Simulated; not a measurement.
Breaking a bond: ClNa, triplet (an excited spin state: the ground state is a singlet).

Levels of theory: ROCCSDT = CCSDT on ROHF/cc-pVDZ, frozen core; ROCCSDT(Q) = CCSDT(Q)/B on ROHF/cc-pVDZ, frozen core run with an electronic-structure code; UCCSD(T) = CCSD(T) on UHF/cc-pVDZ, frozen core run with an electronic-structure code.

Total energies in hartree (comparable only within one method and basis):

| R / Å | ROCCSDT | ROCCSDT(Q) | UCCSD(T) |
|---|---|---|---|
| 1.94 | -621.35550 | -621.35567 | -621.35523 |
| 2.07 | -621.39173 | -621.39191 | -621.39149 |
| 2.24 | -621.41929 | -621.41946 | -621.41905 |
| 2.32 | -621.42744 | -621.42761 | -621.42720 |
| 2.43 | -621.43544 | -621.43561 | -621.43521 |
| 2.56 | -621.44163 | -621.44180 | -621.44140 |
| 2.62 | -621.44366 | -621.44382 | -621.44343 |
| 2.70 | -621.44576 | -621.44593 | -621.44554 |
| 2.77 | -621.44718 | -621.44734 | -621.44695 |
| 2.90 | -621.44903 | -621.44919 | -621.44881 |
| 3.05 | -621.45034 | -621.45050 | -621.45013 |
| 3.18 | -621.45104 | -621.45120 | -621.45083 |
| 3.37 | -621.45165 | -621.45181 | -621.45145 |
| 3.65 | -621.45209 | -621.45225 | -621.45191 |
| 3.89 | -621.45228 | -621.45244 | -621.45211 |
| 4.31 | -621.45243 | -621.45258 | -621.45226 |
| 4.71 | -621.45245 | -621.45260 | -621.45229 |
| 5.26 | -621.45241 | -621.45256 | -621.45226 |
| 5.84 | -621.45235 | -621.45250 | -621.45220 |
| 6.75 | -621.45225 | -621.45240 | -621.45210 |
| 7.76 | -621.45216 | -621.45231 | -621.45201 |
| 9.15 | -621.45211 | -621.45226 | -621.45196 |
